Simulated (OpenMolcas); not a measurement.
# UHF/def2-TZVP (RICD fitting, scramble 0.2) run of C5H7N (2-methyl-1H-pyrrole)

Aim: a single-point energy of C5H7N (2-methyl-1H-pyrrole). 

Program for the calculation: OpenMolcas 26.06.

**1. The molecule**

C5H7N has 13 atoms, charge 0, and is taken as a singlet. SMILES: `Cc1ccc[nH]1`. One bond was lengthened or shortened from a relaxed shape.

Bond lengths: C1–C2 1.488 Å, C2–C3 1.370 Å, C3–C4 1.410 Å, C4–C5 1.366 Å, C2–N6 1.363 Å, C5–N6 1.361 Å, C1–H7 1.086 Å, C1–H8 1.200 Å, C1–H9 1.091 Å, C3–H10 1.072 Å, C4–H11 1.072 Å, C5–H12 1.072 Å, N6–H13 1.006 Å. Some angles: C1–C2–C3 131.0°, C1–C2–N6 121.5°, C3–C2–N6 107.5°, C2–C3–C4 107.6°, C3–C4–C5 107.2°, C4–C5–N6 108.0°, C2–N6–C5 109.7°, C2–C1–H7 109.8°, C2–C1–H8 110.9°, C2–C1–H9 110.9°.

**2. The energy at UHF/def2-TZVP (RICD fitting, scramble 0.2)**

Contents of input.xyz:

```xyz
13

C     -0.246503    -0.704427     1.735099
C      0.076807    -0.173907     0.382589
C      1.048617    -0.531237    -0.514431
C      0.908447     0.297053    -1.647461
C     -0.143883     1.133923    -1.407771
N     -0.641893     0.841133    -0.175361
H      0.443427    -1.503047     1.991579
H     -1.363810    -1.140880     1.768780
H     -0.166353     0.078643     2.490259
H      1.781877    -1.301567    -0.378251
H      1.515677     0.272703    -2.530541
H     -0.572113     1.906753    -2.014871
H     -1.421853     1.300803     0.263649
```

Contents of job.inp:

```
&GATEWAY
 BasLib=$CurrDir
 Coord=input.xyz
 Basis=def2-TZVP
 Group=NoSym
 RICD

&SEWARD

&SCF
 UHF
 Scramble=0.2
 PrOrbitals=0
```

The basis set def2-TZVP is read from a file made from the Basis Set Exchange's data (not shown).

On the command line:

```bash
export MOLCAS_MEM=1860
pymolcas job.inp > job.log
```

Output:

```text
--- Start Module: gateway ---
[...]
--- Stop Module: gateway /rc=_RC_ALL_IS_WELL_ ---
--- Start Module: seward ---
[...]
      Basis functions          228
--- Stop Module: seward /rc=_RC_ALL_IS_WELL_ ---
[...]
--- Start Module: scf ---
[...]
       Convergence after  21 Iterations
[...]
::    Total SCF energy                               -247.9354611067
[...]
      Total spin, S                                     0.0000000003
[...]
      Total electronic charge=   44.000000
      Total            charge=   -0.000000
[...]
      Dipole Moment (debye):
      Origin of the operator (angstrom)=    0.1351    0.1437   -0.2255
                   X= -1.4166E+00               Y=  7.3583E-01               Z=  1.1366E+00           Total=  1.9596E+00
      Quadrupole Moment (debye*angstrom):
[...]
--- Stop Module: scf /rc=_RC_ALL_IS_WELL_ ---
[...]
```

Wall time 71 s (1 thread of Arm Neoverse V1, shared host); peak memory 0.3 GiB.

**3. Outcome**

At UHF/def2-TZVP (RICD fitting, scramble 0.2):

| quantity | value |
| --- | --- |
| total energy | -247.93546 Eh |
| dipole moment | 1.96 D |
| HOMO energy | -7.75 eV |
| LUMO energy | 3.51 eV |
| HOMO–LUMO gap | 11.26 eV |
